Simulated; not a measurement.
Spinel ZnGa2O4 was calculated with PBE (plane waves, PAW).

Numerical settings: plane-wave cutoff 500 eV, 8×8×8 k mesh, Fermi–Dirac smearing 0.05 eV, scalar-relativistic PAW data made under PBE.

Cell (relaxed at this level):

```yaml
crystal:
  lattice:
    - [0.00000, 4.22394, 4.22394]
    - [4.22394, 0.00000, 4.22394]
    - [4.22394, 4.22394, 0.00000]
  atoms:
    - { symbol: Zn, position: [0.50000, 0.50000, 0.50000] }
    - { symbol: Zn, position: [0.75000, 0.75000, 0.75000] }
    - { symbol: Ga, position: [0.12500, 0.12500, 0.62500] }
    - { symbol: Ga, position: [0.12500, 0.62500, 0.12500] }
    - { symbol: Ga, position: [0.12500, 0.12500, 0.12500] }
    - { symbol: Ga, position: [0.62500, 0.12500, 0.12500] }
    - { symbol: O, position: [0.88662, 0.34014, 0.88662] }
    - { symbol: O, position: [0.36338, 0.36338, 0.36338] }
    - { symbol: O, position: [0.34014, 0.88662, 0.88662] }
    - { symbol: O, position: [0.36338, 0.36338, 0.90986] }
    - { symbol: O, position: [0.88662, 0.88662, 0.34014] }
    - { symbol: O, position: [0.90986, 0.36338, 0.36338] }
    - { symbol: O, position: [0.88662, 0.88662, 0.88662] }
    - { symbol: O, position: [0.36338, 0.90986, 0.36338] }
```

**Question.** Estimate the band gap that the calculation returns.

**Answer.** 
* **band gap**: 2.33 eV (on the SCF k mesh)

Spin–orbit coupling is not included.

Static lattice: no zero-point or thermal effects.

The result took very roughly 90 core-seconds.
